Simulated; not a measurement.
The input, for the program:

```yaml
crystal:
  periodic: [false, false, false]
  atoms:
    - {symbol: Ga, position_ang: [0.000001, -0.343840, 1.074099]}
    - {symbol: C, position_ang: [0.000008, -0.097288, -0.797987]}
    - {symbol: P, position_ang: [-0.000001, -0.300567, -2.483454]}
    - {symbol: H, position_ang: [-0.000008, 0.741696, 2.207342]}
basis:
  gaussian: {orbitals: STO-3G, point_charges: [{charge: 1.00, position_ang: [3.408, -0.800, 0.579]}]}
magnetization: {spin_polarized: true, initial_magnetization: 5}
correlation: {method: ccsd, electrons: valence}
```

```sh
$ dft run in.yaml --threads 1 --pin off --events-out ev --progress --plain --max-ram 2393MiB
```

The program prints:

```
349 factors; integrals over basis functions are off by at most 3.5e-5 eV
mean field evaluation 1: about -61918.6931 eV, gradient 9.3e0 eV
mean field evaluation 2: about -61918.7338 eV, gradient 9.3e0 eV
mean field evaluation 4: about -61920.7064 eV, gradient 2.9e0 eV
mean field evaluation 8: about -61920.8570 eV, gradient 1.8e0 eV
mean field evaluation 16: about -61924.5104 eV, gradient 3.2e-1 eV
mean field evaluation 32: about -61920.8146 eV, gradient 1.8e0 eV
mean field evaluation 64: about -61924.5927 eV, gradient 3.9e-1 eV
mean field evaluation 96: about -61925.3750 eV, gradient 2.6e-3 eV
mean field evaluation 128: about -61924.1632 eV, gradient 4.5e0 eV
mean field evaluation 160: about -61924.7627 eV, gradient 1.5e0 eV
...
mean field evaluation 576: about -61924.5418 eV, gradient 3.6e-1 eV
mean field evaluation 608: about -61924.1184 eV, gradient 1.9e-1 eV
mean field evaluation 640: about -61923.5581 eV, gradient 2.8e-1 eV
mean field evaluation 672: about -61923.4804 eV, gradient 3.6e-3 eV
mean field evaluation 704: about -61923.6495 eV, gradient 2.7e-1 eV
mean field evaluation 736: about -61923.6538 eV, gradient 2.5e-4 eV
mean field evaluation 768: about -61924.4342 eV, gradient 2.3e-4 eV
mean field -61925.37501345 eV, -2275.7155572174 hartree, gradient 1.7e-6 eV, S^2 9.131093; 34 other end points of the search recorded, 0 dependent functions left out
determinant -61925.37501345 eV, -2275.7155572174 hartree, with singles and doubles -61928.66699243 eV, -2275.8365352135 hartree
determinant -61925.26175651 eV, -2275.7113951018 hartree, with singles and doubles -61928.57234454 eV, -2275.8330569678 hartree
determinant -61924.63909428 eV, -2275.6885126870 hartree, with singles and doubles -61928.34839364 eV, -2275.8248269240 hartree
determinant -61924.60670470 eV, -2275.6873223919 hartree, with singles and doubles -61927.96603895 eV, -2275.8107756483 hartree
determinant -61924.59852117 eV, -2275.6870216525 hartree, with singles and doubles -61928.34035097 eV, -2275.8245313614 hartree
determinant -61924.46330027 eV, -2275.6820523761 hartree, with singles and doubles -61927.96437809 eV, -2275.8107146129 hartree
determinant -61924.43423311 eV, -2275.6809841778 hartree, with singles and doubles -61927.77909760 eV, -2275.8039056804 hartree
determinant -61924.23506546 eV, -2275.6736649017 hartree, with singles and doubles -61927.05476288 eV, -2275.7772868707 hartree
determinant -61924.14995367 eV, -2275.6705371010 hartree, with singles and doubles -61927.36938456 eV, -2275.7888490038 hartree
determinant -61924.11314914 eV, -2275.6691845596 hartree, with singles and doubles -61927.32414094 eV, -2275.7871863315 hartree
determinant -61924.00723261 eV, -2275.6652921989 hartree, with singles and doubles -61927.19321154 eV, -2275.7823747650 hartree
determinant -61923.65379797 eV, -2275.6523037153 hartree, with singles and doubles -61926.79165977 eV, -2275.7676180094 hartree
determinant -61923.48041172 eV, -2275.6459318883 hartree, with singles and doubles -61925.25652794 eV, -2275.7112029552 hartree
determinant -61923.46778369 eV, -2275.6454678167 hartree, with singles and doubles -61926.61659304 eV, -2275.7611844260 hartree
determinant -61925.37501345 eV, -2275.7155572174 hartree, with singles and doubles -61928.82979210 eV, -2275.8425179911 hartree
determinant -61925.26175651 eV, -2275.7113951018 hartree, with singles and doubles -61928.74519286 eV, -2275.8394090265 hartree
determinant -61924.63909428 eV, -2275.6885126870 hartree, with singles and doubles -61928.76428569 eV, -2275.8401106751 hartree
determinant -61924.59852117 eV, -2275.6870216525 hartree, with no singles and doubles
15 core orbitals not correlated: weight in the atoms' cores, before any rotation towards them, 0.999 or more for the frozen orbitals, at most 0.000 for the correlated occupied ones
reference -61925.37501345 eV, -2275.7155572174 hartree; 14, 9 occupied and 4, 9 virtual orbitals, 349 factors
second order -1.87187106 eV of doubles, -0.00000000 eV of singles
cycle   1  -3.45477600 eV  change    2.6e-6 eV  update   8.2e-6
cycle   2  -3.45477214 eV  change    3.9e-6 eV  update   7.9e-6
cycle   3  -3.45476109 eV  change    1.1e-5 eV  update   7.5e-6
WARN: the results are in doubt because among natural orbitals full CI differs from the method by -0.086 eV
Total energy: -61928.82977454 eV, -2275.8425173457 hartree
In doubt: among natural orbitals full CI differs from the method by -0.086 eV
```

Ran on 1 thread of Arm Neoverse V2, shared host: 26 s wall, 0.09 GiB peak host memory.
